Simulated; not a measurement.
Born–Oppenheimer molecular dynamics of CH$_{5}$B (7 atoms, charge 0, multiplicity 1). It starts from a relaxed structure.

Level of theory: RKS LDA/def2-mTZVP.

```json
{
  "ensemble": "NVT, Nosé–Hoover chain",
  "time step": "0.25 fs",
  "steps asked": "150",
  "set temperature": "700 K",
  "thermostat": "time constant 100 fs, chain length 5",
  "seed": "900041"
}
```

Frames 0.5 fs apart, positions in Å, forces in eV/Å.

Velocities at 2.5 fs (Å/ps):

```
B -4.69 -1.41 -5.38
C 4.06 -4.04 4.02
H -5.16 30.83 2.79
H 11.23 10.52 2.76
H -28.33 -1.00 -0.18
H 27.05 1.95 11.97
H -2.88 20.93 -7.53
```

```xyz
7
Properties=species:S:1:pos:R:3:forces:R:3 time_fs=2.5 energy_less_start_eV=0.215 T=369
B -0.015 -0.022 0.016 1.33 0.18 0.10
C -0.004 -0.088 1.574 0.94 0.40 -1.69
H -0.940 -0.272 2.013 -1.57 -1.08 0.87
H 0.859 -0.583 2.035 -0.13 -0.09 0.16
H 0.047 0.972 1.851 0.54 0.74 -0.05
H 1.136 -0.090 -0.567 -1.46 0.00 0.45
H -1.031 0.239 -0.613 0.35 -0.16 0.15
7
Properties=species:S:1:pos:R:3:forces:R:3 time_fs=3 energy_less_start_eV=0.253 T=309
B -0.017 -0.023 0.013 1.46 0.22 0.20
C -0.002 -0.090 1.576 0.73 0.48 -1.76
H -0.945 -0.258 2.015 -1.45 -1.15 0.84
H 0.865 -0.578 2.036 -0.15 -0.10 0.19
H 0.033 0.973 1.851 0.61 0.75 -0.09
H 1.148 -0.089 -0.561 -1.59 -0.01 0.45
H -1.032 0.249 -0.616 0.39 -0.19 0.17
7
Properties=species:S:1:pos:R:3:forces:R:3 time_fs=3.5 energy_less_start_eV=0.278 T=271
B -0.019 -0.023 0.010 1.55 0.26 0.32
C 0.001 -0.092 1.578 0.36 0.57 -1.73
H -0.952 -0.247 2.019 -1.17 -1.17 0.73
H 0.870 -0.573 2.038 -0.17 -0.11 0.21
H 0.021 0.975 1.851 0.67 0.69 -0.13
H 1.156 -0.088 -0.553 -1.66 -0.03 0.42
H -1.032 0.259 -0.620 0.42 -0.21 0.18
7
Properties=species:S:1:pos:R:3:forces:R:3 time_fs=4 energy_less_start_eV=0.291 T=251
B -0.020 -0.024 0.008 1.59 0.29 0.46
C 0.003 -0.094 1.579 -0.11 0.68 -1.62
H -0.963 -0.238 2.026 -0.76 -1.16 0.56
H 0.875 -0.569 2.041 -0.19 -0.11 0.23
H 0.011 0.979 1.850 0.71 0.57 -0.19
H 1.160 -0.087 -0.545 -1.67 -0.04 0.37
H -1.032 0.268 -0.622 0.42 -0.23 0.19
7
Properties=species:S:1:pos:R:3:forces:R:3 time_fs=4.5 energy_less_start_eV=0.297 T=242
B -0.021 -0.025 0.005 1.60 0.32 0.61
C 0.005 -0.096 1.580 -0.62 0.80 -1.45
H -0.976 -0.233 2.033 -0.29 -1.12 0.36
H 0.879 -0.564 2.044 -0.20 -0.11 0.23
H 0.002 0.984 1.849 0.73 0.41 -0.24
H 1.160 -0.086 -0.535 -1.64 -0.05 0.31
H -1.030 0.277 -0.625 0.42 -0.24 0.19
7
Properties=species:S:1:pos:R:3:forces:R:3 time_fs=5 energy_less_start_eV=0.300 T=237
B -0.022 -0.025 0.003 1.57 0.34 0.77
C 0.008 -0.097 1.580 -1.12 0.93 -1.27
H -0.989 -0.229 2.041 0.18 -1.07 0.16
H 0.883 -0.560 2.047 -0.22 -0.11 0.23
H -0.005 0.990 1.847 0.75 0.23 -0.29
H 1.156 -0.086 -0.525 -1.55 -0.07 0.22
H -1.027 0.285 -0.626 0.40 -0.25 0.18
7
Properties=species:S:1:pos:R:3:forces:R:3 time_fs=5.5 energy_less_start_eV=0.302 T=234
B -0.023 -0.025 0.001 1.49 0.35 0.95
C 0.009 -0.098 1.580 -1.56 1.05 -1.09
H -1.002 -0.229 2.050 0.61 -1.00 -0.03
H 0.886 -0.556 2.052 -0.24 -0.10 0.22
H -0.010 0.997 1.845 0.75 0.05 -0.34
H 1.148 -0.085 -0.514 -1.41 -0.09 0.12
H -1.023 0.293 -0.628 0.36 -0.25 0.17
7
Properties=species:S:1:pos:R:3:forces:R:3 time_fs=6 energy_less_start_eV=0.304 T=231
B -0.023 -0.026 -0.001 1.36 0.37 1.14
C 0.011 -0.099 1.580 -1.92 1.15 -0.91
H -1.013 -0.231 2.059 0.97 -0.93 -0.20
H 0.888 -0.553 2.056 -0.26 -0.09 0.20
H -0.014 1.004 1.842 0.73 -0.14 -0.37
H 1.137 -0.085 -0.503 -1.20 -0.10 -0.01
H -1.018 0.300 -0.629 0.31 -0.25 0.15
7
Properties=species:S:1:pos:R:3:forces:R:3 time_fs=6.5 energy_less_start_eV=0.305 T=229
B -0.023 -0.026 -0.003 1.17 0.37 1.34
C 0.012 -0.100 1.580 -2.18 1.23 -0.75
H -1.022 -0.235 2.067 1.26 -0.85 -0.34
H 0.890 -0.549 2.062 -0.29 -0.08 0.17
H -0.015 1.010 1.837 0.71 -0.30 -0.39
H 1.124 -0.085 -0.492 -0.92 -0.12 -0.15
H -1.012 0.306 -0.630 0.25 -0.25 0.13
7
Properties=species:S:1:pos:R:3:forces:R:3 time_fs=7 energy_less_start_eV=0.305 T=229
B -0.022 -0.026 -0.004 0.93 0.38 1.56
C 0.013 -0.101 1.580 -2.35 1.27 -0.61
H -1.028 -0.241 2.074 1.46 -0.77 -0.44
H 0.892 -0.546 2.067 -0.31 -0.06 0.13
H -0.015 1.016 1.832 0.68 -0.43 -0.40
H 1.108 -0.085 -0.482 -0.59 -0.14 -0.32
H -1.006 0.312 -0.630 0.18 -0.24 0.10
7
Properties=species:S:1:pos:R:3:forces:R:3 time_fs=7.5 energy_less_start_eV=0.305 T=230
B -0.021 -0.026 -0.005 0.63 0.38 1.78
C 0.014 -0.101 1.580 -2.43 1.27 -0.50
H -1.030 -0.249 2.081 1.58 -0.68 -0.52
H 0.892 -0.543 2.073 -0.34 -0.05 0.08
H -0.014 1.021 1.826 0.65 -0.53 -0.40
H 1.090 -0.086 -0.472 -0.19 -0.17 -0.50
H -1.000 0.317 -0.630 0.11 -0.23 0.07
7
Properties=species:S:1:pos:R:3:forces:R:3 time_fs=8 energy_less_start_eV=0.302 T=233
B -0.021 -0.026 -0.006 0.28 0.38 2.00
C 0.013 -0.101 1.579 -2.43 1.24 -0.41
H -1.029 -0.259 2.086 1.63 -0.60 -0.57
H 0.892 -0.540 2.079 -0.36 -0.03 0.02
H -0.011 1.024 1.819 0.60 -0.59 -0.39
H 1.072 -0.086 -0.463 0.25 -0.19 -0.70
H -0.993 0.322 -0.630 0.03 -0.21 0.04
```

Of the whole run (38 fs, mean temperature of the second half 380 K): The conserved energy stayed within 0.099 meV per atom of its start (net change 0.082 meV per atom), so the integration is sound. The mean temperature of the second half is 46 % below the set value. A run of 0.037 ps of so small a system gives no equilibrium averages.

The run took 97 s on 1 thread of Arm Neoverse V1, on a shared host, peak memory 0.09 GiB.
